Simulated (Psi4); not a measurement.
# CH6N+ (methanamine, conjugate acid): MP2/def2-TZVPD (Cholesky decomposition, density fitting for correlation, cholesky tolerance 1e-05, sweep point 7)

What is the vertical electron affinity of CH6N+ (methanamine, conjugate acid) at MP2/def2-TZVPD (Cholesky decomposition, density fitting for correlation, cholesky tolerance 1e-05, sweep point 7)? 

Program for the calculation: Psi4 1.11.

2 further runs of the same task are left out: 2 set aside as unsound or not needed.

**1. The molecule**

CH6N+: 8 atoms, total charge +1, spin state singlet. As SMILES, `C[NH3+]`. The coordinates come from a PBE0-D4/def2-TZVP relaxation.

Bond lengths: C1–N2 1.497 Å, C1–H3 1.087 Å, C1–H4 1.088 Å, C1–H5 1.087 Å, N2–H6 1.023 Å, N2–H7 1.023 Å, N2–H8 1.023 Å. Some angles: C1–N2–H6 111.4°, C1–N2–H7 111.4°, C1–N2–H8 111.4°, N2–C1–H3 108.5°, N2–C1–H4 108.5°, N2–C1–H5 108.5°, H6–N2–H7 107.4°, H6–N2–H8 107.4°, H7–N2–H8 107.4°, H3–C1–H4 110.4°.

**2. A single-point energy at MP2/def2-TZVPD (Cholesky decomposition, density fitting for correlation, cholesky tolerance 1e-05, sweep point 7)**

File calc.in:

```
memory 1600 mb

molecule {
  1 1
  C     -0.225100     0.293000    -0.663400
  N      0.218700    -0.284600     0.644500
  H     -0.041000    -0.440800    -1.444600
  H     -1.286800     0.519400    -0.597800
  H      0.345600     1.199300    -0.851500
  H      0.065500     0.371300     1.413900
  H      1.214900    -0.515300     0.632300
  H     -0.291800    -1.142300     0.866700
  symmetry c1
}

set basis def2-TZVPD
set puream true
set scf_type cd
set num_frozen_docc 2
set cholesky_tolerance 1e-05

energy("mp2")
print_variables()
```

Command:

```
psi4 -n 1 calc.in calc.out
```

calc.out:

```text
[...]
  Running in c1 symmetry.
[...]
  Nuclear repulsion =   47.967518291850354
[...]
  Multiplicity = 1
[...]
  Nalpha       = 9
  Nbeta        = 9
[...]
    Number of basis functions: 128
[...]
   @RHF iter   1:   -95.54737288354036   -6.45771e-02   2.50776e-03 ADIIS/DIIS
[...]
   @RHF iter  10:   -95.61758124291612   -8.29914e-12   2.72137e-09 DIIS
[...]
    Orbital Energies [Eh]
    ---------------------
    Doubly Occupied:
       1A    -15.911799     2A    -11.490060     3A     -1.529256
       4A     -1.176580     5A     -0.987978     6A     -0.987946
       7A     -0.868538     8A     -0.781658     9A     -0.781598
[...]
  @RHF Final Energy:   -95.61758124291612
   => Energetics <=
    Nuclear Repulsion Energy =             47.9675182918503538
    One-Electron Energy =                -218.1393734136873661
    Two-Electron Energy =                  74.5542738789208954
    Total Energy =                        -95.6175812429161169
[...]
 Multipole Moments:
 ------------------------------------------------------------------------------------
     Multipole            Electronic (a.u.)      Nuclear  (a.u.)        Total (a.u.)
 ------------------------------------------------------------------------------------
 L = 1.  Multiply by 2.5417464519 to convert [e a0] to [Debye]
 Dipole X            :          0.3111115           -0.0591378            0.2519737
 Dipole Y            :         -0.4046112            0.0767526           -0.3278585
 Dipole Z            :          0.9164616           -0.1740875            0.7423740
 Magnitude           :                                                    0.8497654
[...]
```

It took 5.4 s on 1 thread of Intel Xeon 6975P-C (Granite Rapids), shared host; peak memory 0.32 GiB.

**3. Doublet neutral CH6N, same level**

File calc.dat:

```
memory 1.6 GB

molecule system {
  0 2
  C     -0.225100     0.293000    -0.663400
  N      0.218700    -0.284600     0.644500
  H     -0.041000    -0.440800    -1.444600
  H     -1.286800     0.519400    -0.597800
  H      0.345600     1.199300    -0.851500
  H      0.065500     0.371300     1.413900
  H      1.214900    -0.515300     0.632300
  H     -0.291800    -1.142300     0.866700
  units angstrom
  symmetry c1
}

set basis def2-TZVPD
set reference uhf
set puream true
set scf_type cd
set num_frozen_docc 2
set cholesky_tolerance 1e-05
set maxiter 150

energy('mp2')
```

Command:

```
psi4 calc.dat calc.out -n 1
```

calc.out:

```text
[...]
  Running in c1 symmetry.
[...]
  Nuclear repulsion =   47.967518291850354
[...]
  Multiplicity = 2
[...]
  Nalpha       = 10
  Nbeta        = 9
[...]
    Number of basis functions: 128
[...]
   @UHF iter   1:   -95.63048081318064   -1.47685e-01   3.02340e-03 ADIIS/DIIS
[...]
   @UHF iter  13:   -95.73787973924669   -8.98268e-11   9.79695e-09 DIIS
[...]
   @S^2 Observed:                7.511954685E-01
[...]
    Orbital Energies [Eh]
    ---------------------
    Alpha Occupied:
       1A    -15.686970     2A    -11.304655     3A     -1.320341
       4A     -0.987578     5A     -0.770554     6A     -0.770520
       7A     -0.671687     8A     -0.594251     9A     -0.594191
      10A     -0.124875
    Alpha Virtual:
      11A      0.065136    12A      0.090029    13A      0.090040
      14A      0.143658    15A      0.145299    16A      0.145310
      17A      0.177283    18A      0.177285    19A      0.228279
      20A      0.232926    21A      0.232933    22A      0.270039
      23A      0.270075    24A      0.278781    25A      0.282323
[...]
  @UHF Final Energy:   -95.73787973924669
   => Energetics <=
    Nuclear Repulsion Energy =             47.9675182918503538
    One-Electron Energy =                -221.9322017671528897
    Two-Electron Energy =                  78.2268037360558424
    Total Energy =                        -95.7378797392466936
  UHF NO Occupations:
  HONO-2 :    8  A 1.9998222
  HONO-1 :    9  A 1.9998221
[...]
 Multipole Moments:
 ------------------------------------------------------------------------------------
     Multipole            Electronic (a.u.)      Nuclear  (a.u.)        Total (a.u.)
 ------------------------------------------------------------------------------------
 L = 1.  Multiply by 2.5417464519 to convert [e a0] to [Debye]
 Dipole X            :         -0.2710244           -0.0591378           -0.3301622
 Dipole Y            :          0.3528865            0.0767526            0.4296392
 Dipole Z            :         -0.7985650           -0.1740875           -0.9726525
 Magnitude           :                                                    1.1133956
[...]
```

It took 6.3 s on 1 thread of Intel Xeon 6975P-C (Granite Rapids), shared host; peak memory 0.32 GiB.

**4. Results**

Level: MP2/def2-TZVPD (Cholesky decomposition, density fitting for correlation, cholesky tolerance 1e-05, sweep point 7), 2 core orbitals frozen.

| quantity | value |
| --- | --- |
| singlet CH6N+: total energy | -96.00048 Eh |
| singlet CH6N+: HOMO energy (Hartree–Fock orbitals) | -21.27 eV |
| singlet CH6N+: LUMO energy (Hartree–Fock orbitals) | -3.16 eV |
| singlet CH6N+: HOMO–LUMO gap (Hartree–Fock orbitals) | 18.11 eV |
| singlet CH6N+: correlation energy (2 core orbitals frozen) | -382.9 mEh |
| doublet neutral CH6N: total energy | -96.14079 Eh |
| doublet neutral CH6N: HOMO energy (Hartree–Fock orbitals) (highest over α and β) | -3.40 eV |
| doublet neutral CH6N: LUMO energy (Hartree–Fock orbitals) (lowest over α and β) | 1.64 eV |
| doublet neutral CH6N: correlation energy (2 core orbitals frozen) | -402.9 mEh |
| doublet neutral CH6N: ⟨S²⟩ of the reference determinant | 0.751 |
| vertical electron affinity (to the doublet neutral) | 3.818 eV |

At fixed nuclei the extra electron is bound by 3.82 eV (368 kJ/mol).
